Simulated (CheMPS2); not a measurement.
**SiH4O (Si(OH)H3): a chain of runs**

Wanted: a series of 12 runs (DMRG/STO-3G) of H4OSi. The setting varied is the bond dimension. 

Program for the calculation: CheMPS2 1.8.12.

2 further runs of the same task are left out: 2 set aside as unsound or not needed.

## Step 1: The molecule

SiH4O: 6 atoms, total charge 0, spin state singlet. SMILES: `[H][Si]([H])([H])O`. The coordinates come from a GFN2-xTB relaxation.

Bond lengths: Si1–O2 1.625 Å, O2–H3 0.953 Å, Si1–H4 1.464 Å, Si1–H5 1.464 Å, Si1–H6 1.453 Å. Angles: Si1–O2–H3 122.4°, O2–Si1–H4 110.3°, O2–Si1–H5 110.3°, O2–Si1–H6 101.4°, H4–Si1–H5 108.8°, H4–Si1–H6 112.9°, H5–Si1–H6 112.9°.

## Step 2: A single-point energy at DMRG/STO-3G (ground state) (run 2)

integrals.py reads:

```python
import numpy as np
from pyscf import ao2mo, gto, lo, mcscf, scf
from pyscf.tools import fcidump

mol = gto.M(atom="""
Si
O 1 1.625204
H 2 0.952862 1 122.3801
H 1 1.464377 2 110.31981 3 60.88288
H 1 1.463996 4 108.82718 2 121.1831
H 1 1.453377 5 112.92035 4 -126.19381
""", basis="sto-3g", verbose=3, max_memory=2000)
print("nao                            = %d" % (mol.nao))
mf = scf.RHF(mol)
mf.conv_tol = 1e-10
mf.max_cycle = 200
mf.kernel()
if not mf.converged:
    mf = mf.newton().run(mf.mo_coeff, mf.mo_occ)
print("SCF energy                     = %.10f" % (mf.e_tot))
# split localisation
mo = mf.mo_coeff.copy()
for a, b in ((6, 13), (13, 18)):
    if b - a > 1:
        mo[:, a:b] = lo.Boys(mol, mo[:, a:b]).kernel()
mf.mo_coeff = mo
# write the integrals of the correlated orbitals
cas = mcscf.CASCI(mf, 12, 14)
h1, ecore = cas.get_h1eff()
fcidump.from_integrals("FCIDUMP", h1, cas.get_h2eff(), 12, 14, nuc=ecore, ms=0)
```

dmrg.input reads:

```
FCIDUMP = FCIDUMP
GROUP = 0
MULTIPLICITY = 1
NELECTRONS = 14
IRREP = 0
EXCITATION = 0
SWEEP_STATES = 5, 10, 10
SWEEP_ENERGY_CONV = 1e-04, 1e-04, 1e-06
SWEEP_MAX_SWEEPS = 3, 4, 6
SWEEP_NOISE_PREFAC = 0.05, 0.005, 0.0
SWEEP_DVDSON_RTOL = 3e-05, 3e-05, 3e-06
NOCC = 0
NACT = 12
NVIR = 0
MOLCAS_FIEDLER = TRUE
PRINT_CORR = TRUE
TMP_FOLDER = .
```

Started as:

```sh
$ python integrals.py && chemps2 --file=dmrg.input
```

Standard output:

```text
$ python integrals.py
nao                            = 18
converged SCF energy = -361.761344861982
SCF energy                     = -361.7613448620

$ chemps2 --file=dmrg.input

Running chemps2 version 1.8.12 () with the following options:

   FCIDUMP            = FCIDUMP
   GROUP              = c1
   MULTIPLICITY       = 1
   NELECTRONS         = 14
   IRREP              = A
   EXCITATION         = 0
   SWEEP_STATES       = [ 5 ; 10 ; 10 ]
   SWEEP_ENERGY_CONV  = [ 0.0001 ; 0.0001 ; 1e-06 ]
   SWEEP_MAX_SWEEPS   = [ 3 ; 4 ; 6 ]
   SWEEP_NOISE_PREFAC = [ 0.05 ; 0.005 ; 0 ]
   SWEEP_DVDSON_RTOL  = [ 3e-05 ; 3e-05 ; 3e-06 ]
   NOCC               = [ 0 ]
   NACT               = [ 12 ]
   NVIR               = [ 0 ]
   MOLCAS_2RDM        =
   MOLCAS_3RDM        =
   MOLCAS_F4RDM       =
   MOLCAS_FOCK        =
   MOLCAS_FIEDLER     = TRUE
   MOLCAS_MPS         = FALSE
   MOLCAS_STATE_AVG   = FALSE
   PRINT_CORR         = TRUE
   TMP_FOLDER         = .

CheMPS2::Hamiltonian : Reading FCIDUMP file FCIDUMP
CheMPS2::Hamiltonian : Finished reading FCIDUMP file FCIDUMP
   EdmistonRuedenberg::FiedlerGlobal : Cost function at start = 126.650164067636
   EdmistonRuedenberg::FiedlerGlobal : Cost function at end   = 26.4778217572751
   EdmistonRuedenberg::FiedlerGlobal : Reordering = [ 1, 3, 2, 10, 8, 9, 7, 4, 6, 5, 0, 11 ].

   CheMPS2: a spin-adapted implementation of DMRG for ab initio quantum chemistry

   Stats: nIt(DAVIDSON) = 12
Energy at sites (10, 11) is -356.304489438536
   Stats: nIt(DAVIDSON) = 18
Energy at sites (9, 10) is -358.089312730718
   Stats: nIt(DAVIDSON) = 9
Energy at sites (8, 9) is -358.585118855968
   Stats: nIt(DAVIDSON) = 19
Energy at sites (7, 8) is -359.12093169698
   Stats: nIt(DAVIDSON) = 16
Energy at sites (6, 7) is -359.984885554572
   Stats: nIt(DAVIDSON) = 8
Energy at sites (5, 6) is -360.605632590481
   Stats: nIt(DAVIDSON) = 7
Energy at sites (4, 5) is -360.705787598593
   Stats: nIt(DAVIDSON) = 13
Energy at sites (3, 4) is -361.739036898915
   Stats: nIt(DAVIDSON) = 6
Energy at sites (2, 3) is -361.750213111388
   Stats: nIt(DAVIDSON) = 5
Energy at sites (1, 2) is -361.749765698597
******************************************************************
***  Information on left sweep 0 of instruction 0:
***     Elapsed wall time        = 2.280455 seconds
***     Minimum energy           = -361.750213111388
***     Maximum discarded weight = 0
******************************************************************
   Stats: nIt(DAVIDSON) = 3
Energy at sites (0, 1) is -361.749653350272
   Stats: nIt(DAVIDSON) = 4
Energy at sites (1, 2) is -361.749765698528
   Stats: nIt(DAVIDSON) = 5
Energy at sites (2, 3) is -361.750250289223
   Stats: nIt(DAVIDSON) = 5
Energy at sites (3, 4) is -361.754446349754
   Stats: nIt(DAVIDSON) = 5
Energy at sites (4, 5) is -361.756815277734
   Stats: nIt(DAVIDSON) = 5
Energy at sites (5, 6) is -361.756904743297
   Stats: nIt(DAVIDSON) = 6
Energy at sites (6, 7) is -361.758382251743
   Stats: nIt(DAVIDSON) = 8
Energy at sites (7, 8) is -361.817233174805
   Stats: nIt(DAVIDSON) = 5
Energy at sites (8, 9) is -361.816551646618
   Stats: nIt(DAVIDSON) = 6
Energy at sites (9, 10) is -361.818240893098
******************************************************************
***  Information on right sweep 0 of instruction 0:
***     Elapsed wall time        = 0.242516 seconds
***     Minimum energy           = -361.818240893098
***     Maximum discarded weight = 0.000659978500795883
***     Energy difference with respect to previous leftright sweep = 361.818240893098
******************************************************************
[... 10 site updates ...]
******************************************************************
***  Information on left sweep 1 of instruction 0:
***     Elapsed wall time        = 0.103352 seconds
***     Minimum energy           = -361.829032383772
***     Maximum discarded weight = 0.000335302545477519
******************************************************************
[... 10 site updates ...]
******************************************************************
***  Information on right sweep 1 of instruction 0:
***     Elapsed wall time        = 0.106398 seconds
***     Minimum energy           = -361.841155344921
***     Maximum discarded weight = 0.000276784562933741
***     Energy difference with respect to previous leftright sweep = 0.0225926051151077
******************************************************************
[... 10 site updates ...]
******************************************************************
***  Information on left sweep 2 of instruction 0:
***     Elapsed wall time        = 0.106772 seconds
***     Minimum energy           = -361.841394248835
***     Maximum discarded weight = 0.000376273909282061
******************************************************************
[... 10 site updates ...]
******************************************************************
***  Information on right sweep 2 of instruction 0:
***     Elapsed wall time        = 0.106953 seconds
***     Minimum energy           = -361.841326151275
***     Maximum discarded weight = 0.00039274454269321
***     Energy difference with respect to previous leftright sweep = 1.51805884343048e-05
******************************************************************
***  Information on completed instruction 0:
***     The reduced virtual dimension DSU(2)               = 5
***     The total number of reduced MPS variables          = 155
***     Minimum energy encountered during all instructions = -361.841394248835
***     Minimum energy encountered during the last sweep   = -361.841326151275
***     Maximum discarded weight during the last sweep     = 0.00039274454269321
******************************************************************
[... 10 site updates ...]
******************************************************************
***  Information on left sweep 0 of instruction 1:
***     Elapsed wall time        = 0.163581 seconds
***     Minimum energy           = -361.849558619464
***     Maximum discarded weight = 7.43700165324457e-05
******************************************************************
[... 10 site updates ...]
******************************************************************
***  Information on right sweep 0 of instruction 1:
***     Elapsed wall time        = 0.220738 seconds
***     Minimum energy           = -361.852591323818
***     Maximum discarded weight = 0.000172882860267554
***     Energy difference with respect to previous leftright sweep = 0.0117633299890372
******************************************************************
[... 10 site updates ...]
******************************************************************
***  Information on left sweep 1 of instruction 1:
***     Elapsed wall time        = 0.195711 seconds
***     Minimum energy           = -361.853053788057
***     Maximum discarded weight = 0.000228117142066029
******************************************************************
[... 10 site updates ...]
******************************************************************
***  Information on right sweep 1 of instruction 1:
***     Elapsed wall time        = 0.210604 seconds
***     Minimum energy           = -361.853409697927
***     Maximum discarded weight = 0.000237528944683392
***     Energy difference with respect to previous leftright sweep = 0.000493971741889254
******************************************************************
[... 10 site updates ...]
******************************************************************
***  Information on left sweep 2 of instruction 1:
***     Elapsed wall time        = 0.186276 seconds
***     Minimum energy           = -361.854084686405
***     Maximum discarded weight = 0.000489364285333334
******************************************************************
[... 10 site updates ...]
******************************************************************
***  Information on right sweep 2 of instruction 1:
***     Elapsed wall time        = 0.190248 seconds
***     Minimum energy           = -361.854166883113
***     Maximum discarded weight = 0.000487690674381946
***     Energy difference with respect to previous leftright sweep = 0.000202158450179013
******************************************************************
[... 10 site updates ...]
******************************************************************
***  Information on left sweep 3 of instruction 1:
***     Elapsed wall time        = 0.185662 seconds
***     Minimum energy           = -361.8541958406
***     Maximum discarded weight = 0.000480820281739137
******************************************************************
[... 10 site updates ...]
******************************************************************
***  Information on right sweep 3 of instruction 1:
***     Elapsed wall time        = 0.190283 seconds
***     Minimum energy           = -361.854196832022
***     Maximum discarded weight = 0.000481073591104562
***     Energy difference with respect to previous leftright sweep = 4.08585947297979e-08
******************************************************************
***  Information on completed instruction 1:
***     The reduced virtual dimension DSU(2)               = 10
***     The total number of reduced MPS variables          = 515
***     Minimum energy encountered during all instructions = -361.854196832022
***     Minimum energy encountered during the last sweep   = -361.854196832022
***     Maximum discarded weight during the last sweep     = 0.000481073591104562
******************************************************************
[... 10 site updates ...]
******************************************************************
***  Information on left sweep 0 of instruction 2:
***     Elapsed wall time        = 0.22984 seconds
***     Minimum energy           = -361.854196682295
***     Maximum discarded weight = 0.00048103957925229
******************************************************************
[... 10 site updates ...]
******************************************************************
***  Information on right sweep 0 of instruction 2:
***     Elapsed wall time        = 0.23635 seconds
***     Minimum energy           = -361.854196685487
***     Maximum discarded weight = 0.000481041182281986
***     Energy difference with respect to previous leftright sweep = 2.87812440546986e-08
******************************************************************
***  Information on completed instruction 2:
***     The reduced virtual dimension DSU(2)               = 10
***     The total number of reduced MPS variables          = 515
***     Minimum energy encountered during all instructions = -361.854196832022
***     Minimum energy encountered during the last sweep   = -361.854196685487
***     Maximum discarded weight during the last sweep     = 0.000481041182281986
******************************************************************
********************************************
***  2-RDM and Correlations calculation  ***
********************************************
   N(N-1)                     = 182
   Double trace of DMRG 2-RDM = 182
   Econst + 0.5 * trace(2DM-A * Ham) = -361.853277789882
   NOON of irrep A = [ 1.99812884398483 , 1.99575772527048 , 1.98407772481776 , 1.98291737476472 , 1.97656345164583 , 1.97507556193353 , 1.97455026156028 , 0.030592002009671 , 0.0244545865157895 , 0.0209845649431035 , 0.020691613907773 , 0.016206288646228 ].
   Single-orbital entropies (Hamiltonian index order is used!) = [ 0.0791752492627331 , 0.069826546876768 , 0.0692804187332133 , 0.0693354329694914 , 0.0753398520186188 , 0.0267927560854799 , 0.0279425987024345 , 0.0869791024042999 , 0.103289804647403 , 0.10287560376473 , 0.0739322009181542 , 0.0840178864685848 ].
   Idistance(0) = 0.763514025098621
   Idistance(1) = 1.68015520200729
   Idistance(2) = 4.75194599936938
***************************************************
***  Timing information 2-RDM and Correlations  ***
***************************************************
***     Elapsed wall time        = 0.104582 seconds
***************************************************
--------------------------------------------------------
Spin correlation function = 4 * ( < S_i^z S_j^z > - < S_i^z > * < S_j^z > )
Hamiltonian index order is used!

   Columns 1 to 8

    0.004394   -0.000000   -0.000000   -0.000000   -0.000398   -0.001023   -0.000276    0.000072
   -0.000000    0.001404   -0.000698   -0.000699    0.000000   -0.000000    0.000000   -0.000001
   -0.000000   -0.000698    0.001489   -0.000778    0.000000   -0.000000    0.000000   -0.000001
[... 8 lines of this table left out ...]
   -0.002801   -0.000000   -0.000000   -0.000000   -0.000033   -0.000096    0.000149   -0.000577

   Columns 9 to 12

   -0.000050    0.000176   -0.000094   -0.002801
   -0.000004   -0.000000   -0.000002   -0.000000
   -0.000008   -0.000000   -0.000004   -0.000000
[... 8 lines of this table left out ...]
   -0.000007   -0.000266   -0.000000    0.003631

--------------------------------------------------------
Spin-flip correlation function = < S_i^+ S_j^- > + < S_i^- S_j^+ >
Hamiltonian index order is used!

   Columns 1 to 8

    0.004394   -0.000000   -0.000000   -0.000000   -0.000398   -0.001023   -0.000276    0.000072
   -0.000000    0.001404   -0.000698   -0.000699    0.000000   -0.000000    0.000000   -0.000001
   -0.000000   -0.000698    0.001489   -0.000778    0.000000   -0.000000    0.000000   -0.000001
[... 8 lines of this table left out ...]
   -0.002801   -0.000000   -0.000000   -0.000000   -0.000033   -0.000096    0.000149   -0.000577

   Columns 9 to 12

   -0.000050    0.000176   -0.000094   -0.002801
   -0.000004   -0.000000   -0.000002   -0.000000
   -0.000008   -0.000000   -0.000004   -0.000000
[... 8 lines of this table left out ...]
   -0.000007   -0.000266   -0.000000    0.003631

--------------------------------------------------------
Density correlation function = < n_i n_j > - < n_i > * < n_j >
Hamiltonian index order is used!

   Columns 1 to 8

    0.037072   -0.000003   -0.000010   -0.000010    0.002588    0.001043    0.000572   -0.002894
   -0.000003    0.042863    0.000608    0.000609   -0.000017   -0.000005   -0.000003   -0.000459
   -0.000010    0.000608    0.041949    0.000308   -0.000047   -0.000010   -0.000029   -0.001315
[... 8 lines of this table left out ...]
   -0.037595    0.000001    0.000007    0.000007   -0.003304   -0.004640   -0.002226    0.002773

   Columns 9 to 12

   -0.000073   -0.000592   -0.000099   -0.037595
   -0.001095   -0.001042   -0.041459    0.000001
   -0.022596   -0.017261   -0.001604    0.000007
[... 8 lines of this table left out ...]
    0.000024    0.000594   -0.000003    0.044362

--------------------------------------------------------
Singlet diradical correlation function = < d_i,up d_j,down > + < d_i,down d_j,up > - < d_i,up > * < d_j,down > - < d_i,down > * < d_j,up >
Hamiltonian index order is used!

   Columns 1 to 8

   -0.000010   -0.000000   -0.000000   -0.000000    0.001521    0.001050    0.000434    0.001202
   -0.000000   -0.000001    0.000697    0.000698   -0.000001   -0.000000   -0.000001    0.000093
   -0.000000    0.000697   -0.000001    0.000777   -0.000001   -0.000000   -0.000001    0.000102
[... 8 lines of this table left out ...]
    0.002883   -0.000000   -0.000000   -0.000000    0.001130    0.000246    0.000237    0.001692

   Columns 9 to 12

    0.000060    0.000202    0.000098    0.002883
    0.000345    0.000349    0.000237   -0.000000
    0.000198    0.000170    0.000183   -0.000000
[... 8 lines of this table left out ...]
    0.000016    0.000440    0.000000   -0.000007

--------------------------------------------------------
Two-orbital mutual information = 0.5 * ( s1(i) + s1(j) - s2(i,j) ) * ( 1 - delta(i,j) )
Hamiltonian index order is used!

   Columns 1 to 8

    0           0.000000    0.000002    0.000002    0.006382    0.004981    0.001619    0.005360
    0.000000    0           0.002768    0.002772    0.000009    0.000002    0.000003    0.000380
    0.000002    0.002768    0           0.003255    0.000067    0.000023    0.000042    0.000900
[... 8 lines of this table left out ...]
    0.057714    0.000000    0.000000    0.000000    0.005805    0.005934    0.003356    0.006882

   Columns 9 to 12

    0.000036    0.000602    0.000144    0.057714
    0.001383    0.001603    0.057437    0.000000
    0.026514    0.018581    0.001665    0.000000
[... 8 lines of this table left out ...]
    0.000024    0.000708    0.000060    0

--------------------------------------------------------
```

It took 6.5 s on 1 thread of Arm Neoverse V1, shared host; peak memory 0.12 GiB.

[end of part 1 of 4]
